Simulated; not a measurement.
**Worked example: C2H3Cl + C2H2F2 → C2H3F + C2H2ClF**

Species: C2H3Cl `C=CCl`, singlet; C2H2F2 (vinylidene fluoride) `C=C(F)F`, singlet; C2H3F `C=CF`, singlet; C2H2ClF (fluorochloroethylene) `C=C(F)Cl`, singlet. The partners trade Cl for F; both sit on C, so the bond types are kept.

Shapes, held fixed at every level: PBE0-D4/def2-TZVP. Programs: an electronic-structure code. The zero-point and thermal change to 298 K, harmonic and unscaled (PBE0-D4/def2-TZVP), is -0.4 kJ/mol.

At CCSD(T)/CBS estimate; 1 Eh = 2625.50 kJ/mol:

```
species  energy (Eh)
 C2H3Cl  -537.658231
 C2H2F2  -276.852808
  C2H3F  -177.664688
C2H2ClF  -636.839222
```

Q: Work out ΔH(298 K) of the reaction at this level.

A: 
1. Products less reactants: (-177.664688) + (-636.839222) − [(-537.658231) + (-276.852808)] = 0.007129 Eh = +18.7 kJ/mol.
2. With the thermal change: +18.7 + (-0.4) = +18.3 kJ/mol.

Other levels give +16.6 (PBE-D4/def2-TZVPP) to +24.8 kJ/mol (HF/def2-TZVPP). No measured value is set beside it here. The CBS estimate extrapolates MP2 from def2-TZVPP and def2-QZVPP and adds CCSD(T) − MP2 in the triple-zeta set, cores frozen.

Time and hardware: 28 of the runs behind this (inputs of 6 atoms) needed 0.55 to 80 s of wall time each (median 4.2 s), on 2 to 4 threads of Intel Xeon Platinum 8488C (where recorded). Some hosts were shared with other jobs. The program was a development build.
